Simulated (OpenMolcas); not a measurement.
# BH2 (boron dihydride): a chain of runs

Wanted: a series of 9 runs (ROHF/3-21G, CASSCF(5,6)/3-21G, CASPT2(5,6)/3-21G, CASPT2[IPEA 0](5,6)/3-21G, SC-NEVPT2(5,6)/3-21G, PC-NEVPT2(5,6)/3-21G, MC-PDFT[tPBE](5,6)/3-21G, MRCI(5,6)/3-21G, and more) of BH2 (boron dihydride). 

Program for the calculation: OpenMolcas 26.06.

### Step 1. The structure to begin with

The species is BH2 (3 atoms), meant as a doublet with charge 0. SMILES: `[BH2]`. The B1–H3 distance was set to 1.449 Å, away from the relaxed value.

Bond lengths: B1–H2 1.159 Å. A long bond or contact: B1–H3 1.449 Å.

### Step 2. The energy at ROHF/3-21G (run 1)

step1.inp reads:

```
* BH2 Hartree-Fock
>>> EXPORT MOLCAS_PRINT=2
&GATEWAY
BASLIB = $CurrDir
COORD
3
angstrom
B        0.464245      -0.003031       0.258195
H        0.481425       1.148519       0.390535
H       -0.542860      -0.819090      -0.389630
BASIS = 3-21G
GROUP = NoSym
&SEWARD
&SCF
UHF
SPIN = 2
PRORBITALS = 1 1
&RASSCF
FILEORB = $Project.UnaOrb
SPIN = 2
NACTEL = 1 0 0
INACTIVE = 3
RAS2 = 1
OUTORBITALS = Canonical
ORBLISTING = Nothing
```

The basis set 3-21G is read from a file made from the Basis Set Exchange's data (not shown).

On the command line:

```sh
export MOLCAS_MEM=1860
pymolcas step1.inp > step1.log
```

The program printed, cut to the lines that bear on the results:

```text
--- Start Module: gateway ---
[...]
--- Stop Module: gateway /rc=_RC_ALL_IS_WELL_ ---
[...]
      Basis functions           13
[...]
--- Start Module: scf ---
[...]
       Convergence after  11 Iterations
[...]
::    Total SCF energy                                -25.5797418608
[...]
      Total spin, S                                     0.5010171990
[...]
--- Stop Module: scf /rc=_RC_ALL_IS_WELL_ ---
--- Start Module: rasscf ---
[...]
      Number of active orbitals                  1
[...]
      Spin quantum number                      0.5
[...]
      Active orbitals                            1
[...]
      Number of CSFs                             1
[...]
      Number of root(s) required                 1
[...]
      Convergence after  7 iterations
[...]
      printout of CI-coefficients larger than  0.05 for root  1
      energy=     -25.579316
      conf/sym  1     Coeff  Weight
             1  u   1.00000 1.00000
      Natural orbitals and occupation numbers for root  1
      sym 1:   1.000000
      ************************************************************************************************************************
      *                                                    Final results                                                     *
[...]
::    RASSCF root number  1 Total energy:    -25.57931645
[...]
      Total electronic charge=    7.000000
      Total            charge=   -0.000000
[...]
      Dipole Moment (debye):
      Origin of the operator (angstrom)=    0.3876    0.0229    0.2183
                   X= -6.3165E-03               Y=  4.1746E-01               Z=  4.0990E-02           Total=  4.1951E-01
      Quadrupole Moment (debye*angstrom):
[...]
--- Stop Module: rasscf /rc=_RC_ALL_IS_WELL_ ---
[...]
```

Run time: 2.3 s. Hardware: 1 thread of Arm Neoverse V1, shared host; peak memory 0.37 GiB.

### Step 3. A single-point energy at CASSCF(5,6)/3-21G (run 2)

step2.input reads:

```
* BH2 CASSCF

&gateway
  baslib=$CurrDir
  coord
  3
  angstrom
  B        0.464245      -0.003031       0.258195
  H        0.481425       1.148519       0.390535
  H       -0.542860      -0.819090      -0.389630
  basis=3-21G
  group=NoSym

&seward

&rasscf
  fileorb=$CurrDir/step1.RasOrb
  spin=2
  nactel=5 0 0
  inactive=1
  ras2=6
  orblisting=Nothing
  orbappear=Compact
```

The basis set 3-21G is read from a file made from the Basis Set Exchange's data (not shown).

On the command line:

```sh
export MOLCAS_MEM=1860
pymolcas step2.input > step2.log
```

The program printed, cut to the lines that bear on the results:

```text
--- Start Module: gateway ---
[...]
--- Stop Module: gateway /rc=_RC_ALL_IS_WELL_ ---
--- Start Module: seward ---
[...]
      Basis functions           13
--- Stop Module: seward /rc=_RC_ALL_IS_WELL_ ---
--- Start Module: rasscf ---
[...]
      Number of active orbitals                  6
[...]
      Spin quantum number                      0.5
[...]
      Active orbitals                            6
[...]
      Number of CSFs                           210
[...]
      Number of root(s) required                 1
[...]
      Convergence after 11 iterations
[...]
      printout of CI-coefficients larger than  0.05 for root  1
      energy=     -25.620321
      conf/sym  111111     Coeff  Weight
             1  22u000  -0.98222 0.96475
            52  20u020  -0.11845 0.01403
            75  02u002  -0.07399 0.00547
      Natural orbitals and occupation numbers for root  1
      sym 1:   1.977242   1.958164   0.997104   0.014594   0.036833   0.016062
      ************************************************************************************************************************
      *                                                    Final results                                                     *
[...]
::    RASSCF root number  1 Total energy:    -25.62032070
[...]
      Total electronic charge=    7.000000
      Total            charge=   -0.000000
[...]
      Dipole Moment (debye):
      Origin of the operator (angstrom)=    0.3876    0.0229    0.2183
                   X= -8.2080E-02               Y=  4.0174E-01               Z= -2.8761E-03           Total=  4.1005E-01
      Quadrupole Moment (debye*angstrom):
[...]
--- Stop Module: rasscf /rc=_RC_ALL_IS_WELL_ ---
[...]
```

Wall time 2 s (1 thread of Arm Neoverse V1, shared host); peak memory 0.37 GiB.

Run 3 isn't shown in full; the table further down has it.

### Step 4. The energy at CASPT2[IPEA 0](5,6)/3-21G (run 4)

step4.inp reads:

```
&GATEWAY
  BasLib
  $CurrDir
  Coord
  3
  angstrom
  B        0.464245      -0.003031       0.258195
  H        0.481425       1.148519       0.390535
  H       -0.542860      -0.819090      -0.389630
  Basis
  3-21G
  Group
  NoSym

&SEWARD

&RASSCF
  FileOrb
  $CurrDir/step2.RasOrb
  Spin
  2
  Nactel
  5 0 0
  Inactive
  1
  Ras2
  6
  OrbListing
  Nothing
  OrbAppear
  Compact

&CASPT2
  IPEA
  0
  Imaginary
  0.1
  Frozen
  1
```

The basis set 3-21G is read from a file made from the Basis Set Exchange's data (not shown).

On the command line:

```sh
export MOLCAS_MEM=1860
pymolcas step4.inp > step4.log
```

The program printed, cut to the lines that bear on the results:

```text
--- Start Module: gateway ---
[...]
--- Stop Module: gateway /rc=_RC_ALL_IS_WELL_ ---
[...]
      Basis functions           13
[...]
--- Start Module: rasscf ---
[...]
      Number of active orbitals                  6
[...]
      Spin quantum number                      0.5
[...]
      Active orbitals                            6
[...]
      Number of CSFs                           210
[...]
      Number of root(s) required                 1
[...]
      Convergence after  4 iterations
[...]
      printout of CI-coefficients larger than  0.05 for root  1
      energy=     -25.620321
      conf/sym  111111     Coeff  Weight
             1  22u000  -0.98222 0.96476
            52  20u020  -0.11845 0.01403
            75  02u002  -0.07399 0.00547
      Natural orbitals and occupation numbers for root  1
      sym 1:   1.977242   1.958166   0.997105   0.014592   0.036833   0.016063
      ************************************************************************************************************************
      *                                                    Final results                                                     *
[...]
::    RASSCF root number  1 Total energy:    -25.62032070
[...]
      Total electronic charge=    7.000000
      Total            charge=   -0.000000
[...]
      Dipole Moment (debye):
      Origin of the operator (angstrom)=    0.3876    0.0229    0.2183
                   X= -8.2100E-02               Y=  4.0175E-01               Z= -2.8856E-03           Total=  4.1006E-01
      Quadrupole Moment (debye*angstrom):
[...]
--- Stop Module: rasscf /rc=_RC_ALL_IS_WELL_ ---
--- Start Module: caspt2 ---
[...]
 ###    WARNING: User changed nr of frozen orbitals.                         ###
 ###############################################################################
[...]
      E2 (Variational):          -0.0140685752
      Total energy:             -25.6343892795
[...]
      Reference weight:           0.99345
[...]
::    CASPT2 Root  1     Total energy:    -25.63438928
[...]
--- Stop Module: caspt2 /rc=_RC_ALL_IS_WELL_ ---
[...]
```

Run time: 1.9 s. Hardware: 1 thread of Arm Neoverse V1, shared host; peak memory 0.37 GiB.

Runs 5 to 8 aren't shown in full; the table further down has their settings and results.

### Step 5. The energy at MRACPF(5,6)/3-21G (run 9)

step9.inp reads:

```
* BH2 MR-ACPF
>>> EXPORT MOLCAS_PRINT=2

&GATEWAY
 BASLIB
 $CurrDir
 COORD
 3
 angstrom
 B        0.464245      -0.003031       0.258195
 H        0.481425       1.148519       0.390535
 H       -0.542860      -0.819090      -0.389630
 BASIS
 3-21G
 GROUP
 NoSym

&SEWARD

&RASSCF
 FILEORB
 $CurrDir/step2.RasOrb
 SPIN
 2
 NACTEL
 5 0 0
 INACTIVE
 1
 RAS2
 6
 ORBLISTING
 Nothing
 ORBAPPEAR
 Compact

&MOTRA
 LUMORB
 FROZEN
 1

&GUGA
 ELECTRONS
 5
 SPIN
 2
 INACTIVE
 0
 ACTIVE
 6
 CIALL
 1

&MRCI
 ACPF
```

The basis set 3-21G is read from a file made from the Basis Set Exchange's data (not shown).

On the command line:

```sh
export MOLCAS_MEM=1860
pymolcas step9.inp > step9.log
```

The program printed, cut to the lines that bear on the results:

```text
--- Start Module: gateway ---
[...]
--- Stop Module: gateway /rc=_RC_ALL_IS_WELL_ ---
[...]
      Basis functions           13
[...]
      Number of active orbitals                  6
[...]
      Spin quantum number                      0.5
[...]
      Active orbitals                            6
[...]
      Number of CSFs                           210
[...]
      Number of root(s) required                 1
[...]
      Convergence after  4 iterations
[...]
      printout of CI-coefficients larger than  0.05 for root  1
      energy=     -25.620321
      conf/sym  111111     Coeff  Weight
             1  22u000  -0.98222 0.96476
            52  20u020  -0.11845 0.01403
            75  02u002  -0.07399 0.00547
      Natural orbitals and occupation numbers for root  1
      sym 1:   1.977242   1.958166   0.997105   0.014592   0.036833   0.016063
      ************************************************************************************************************************
      *                                                    Final results                                                     *
[...]
::    RASSCF root number  1 Total energy:    -25.62032070
[...]
      Dipole Moment (debye):
      Origin of the operator (angstrom)=    0.3876    0.0229    0.2183
                   X= -8.2100E-02               Y=  4.0175E-01               Z= -2.8856E-03           Total=  4.1006E-01
      Quadrupole Moment (debye*angstrom):
[...]
      *** WARNING: Default frozen orbitals is overwritten by user input.
      *** Default values:   1
[...]
--- Start Module: guga ---
[...]
--- Stop Module: guga /rc=_RC_ALL_IS_WELL_ ---
--- Start Module: mrci ---
[...]
       USE THE DEFAULT ACPF G-VALUE GFAC=  0.40000000000000002
[...]
    MR ACPF CALCULATION.
[...]
            REFERENCE CI ENERGY:   -25.62032070
[...]
        ACPF CORRELATION ENERGY:    -0.01742815
                    ACPF ENERGY:   -25.63774885
[...]
      Total electronic charge=    7.000000
      Total            charge=    0.000000
[...]
  ACPF State   1     Total energy:    -25.63774885
[...]
--- Stop Module: mrci /rc=_RC_ALL_IS_WELL_ ---
[...]
```

Run time: 2 s. Hardware: 1 thread of Arm Neoverse V1, shared host; peak memory 0.37 GiB.

### Step 6. All runs side by side

| run | level | active rule | inactive | energy (Eh) | dipole moment (D) of the reference | wall time |
| --- | --- | --- | --- | --- | --- | --- |
| 1 | ROHF/3-21G | – | – | -25.579316 | 0.42 | 2.3 s |
| 2 | CASSCF(5,6)/3-21G | full valence | 1 | -25.620321 | 0.41 | 2 s |
| 3 | CASPT2(5,6)/3-21G | full valence | 1 | -25.633898 | 0.41 | 1.9 s |
| 4 | CASPT2[IPEA 0](5,6)/3-21G | full valence | 1 | -25.634389 | 0.41 | 1.9 s |
| 5 | SC-NEVPT2(5,6)/3-21G | full valence | 1 | -25.632607 | 0.41 | 1.9 s |
| 6 | PC-NEVPT2(5,6)/3-21G | full valence | 1 | -25.632825 | 0.41 | 1.9 s |
| 7 | MC-PDFT[tPBE](5,6)/3-21G | full valence | 1 | -25.705735 | 0.41 | 2 s |
| 8 | MRCI(5,6)/3-21G | full valence | 1 | -25.637644 | 0.41 | 2 s |
| 9 | MRACPF(5,6)/3-21G | full valence | 1 | -25.637749 | 0.41 | 2 s |

### Step 7. What came out

| quantity | value |
| --- | --- |
| run 9, MRACPF(5,6)/3-21G: total energy | -25.63775 Eh |
| run 9, MRACPF(5,6)/3-21G: dipole moment (CASSCF density) | 0.41 D |

What this shows: Below the ROHF energy at the same shape and in the same basis (3-21G): CASSCF(5,6) -41.0 mEh; CASPT2(5,6) -54.6 mEh; CASPT2[IPEA 0](5,6) -55.1 mEh; SC-NEVPT2(5,6) -53.3 mEh; PC-NEVPT2(5,6) -53.5 mEh; MRCI(5,6) -58.3 mEh. Active-space methods hold only the correlation inside their space unless a perturbation or CI step follows. All runs together took 18 s, the longest 2.3 s.
